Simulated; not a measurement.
in.yaml

```yaml
crystal:
  periodic: [false, false, false]
  atoms:
    - {symbol: B, position_ang: [0.000000, 0.000000, 0.000000]}
    - {symbol: O, position_ang: [0.000000, 0.000000, 3.197000]}
basis:
  gaussian: {orbitals: STO-3G, point_charges: [{charge: 1.00, position_ang: [3.774, -0.888, -0.312]}]}
magnetization: {spin_polarized: false, initial_magnetization: 1}
correlation: {method: bccd, electrons: all}
```

```sh
$ dft run in.yaml --threads 1 --pin off --events-out ev --progress --plain --max-ram 2393MiB
```

Log:

```
124 factors; integrals over basis functions are off by at most 2.1e-5 eV
mean field evaluation 1: about -2653.4928 eV, gradient 5.2e0 eV
mean field evaluation 2: about -2653.4943 eV, gradient 5.2e0 eV
mean field evaluation 4: about -2653.6240 eV, gradient 5.6e0 eV
mean field evaluation 8: about -2653.6381 eV, gradient 5.5e0 eV
mean field evaluation 16: about -2658.6268 eV, gradient 7.9e-3 eV
mean field evaluation 32: about -2661.7213 eV, gradient 1.9e-2 eV
mean field evaluation 64: about -2660.0264 eV, gradient 1.3e1 eV
mean field evaluation 96: about -2661.7130 eV, gradient 1.4e-1 eV
mean field evaluation 128: about -2661.7181 eV, gradient 2.5e-1 eV
mean field evaluation 160: about -2655.5586 eV, gradient 6.6e0 eV
...
cycle 290  -7.93188038 eV  change    3.7e-5 eV  update   4.3e-5
cycle 291  -7.93182042 eV  change    6.0e-5 eV  update   4.3e-5
cycle 292  -7.93178616 eV  change    3.4e-5 eV  update   4.2e-5
cycle 293  -7.93175903 eV  change    2.7e-5 eV  update   4.2e-5
cycle 294  -7.93167959 eV  change    7.9e-5 eV  update   4.2e-5
cycle 295  -7.93168361 eV  change   -4.0e-6 eV  update   4.2e-5
cycle 296  -7.93168153 eV  change    2.1e-6 eV  update   4.2e-5
cycle 297  -7.93168618 eV  change   -4.7e-6 eV  update   4.2e-5
cycle 298  -7.93168322 eV  change    3.0e-6 eV  update   4.2e-5
cycle 299  -7.93168741 eV  change   -4.2e-6 eV  update   4.2e-5
Error: not converged in 300 cycles: update norm 4.175e-5, energy change 4.053e-5 eV, smallest ratio of the change in the update to the step in singles and doubles: 1.1e-3
```

The run gave no result to rely on (not converged).

Ran on 1 thread of Arm Neoverse V1, shared host: 5.5 s wall, 0.16 GiB peak host memory.
